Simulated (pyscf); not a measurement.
Thermochemistry of product channels of H₃C–Ga(F)–F + H₂ on the singlet surface, in kcal/mol, from ωB97M-D3(BJ)/def2-TZVP energies (ideal gas, 1 atm, RRHO with modes under 100 cm⁻¹ raised to 100, one conformer, R ln 2 for chiral ones without a mode under 150 cm⁻¹). Structures and frequencies: ωB97X-D3(BJ)/def2-SVP in PySCF.

| products | ΔE | ΔH(298 K) | ΔG(600 K) | ΔG(900 K) |
|---|---|---|---|---|
| CH₄ + F–GaH–F | ___ | -4.1 | -4.4 | -3.6 |
| H₃C–GaH–F + HF | +18.1 | +19.9 | +17.4 | ___ |

**Question.** Complete the blanks.

**Answer.** 
- CH₄ + F–GaH–F, ΔE: -6.6
- H₃C–GaH–F + HF, ΔG(900 K): +16.5

These are energies of the channels, which say nothing of barriers. H₃C–Ga(F)–F and H₃C–GaH–F each kept one small imaginary mode (28i and 26i cm⁻¹), so their structures are not strict minima; these modes too are counted as 100 cm⁻¹. Elements up to Kr have no core potential and no relativistic terms here.
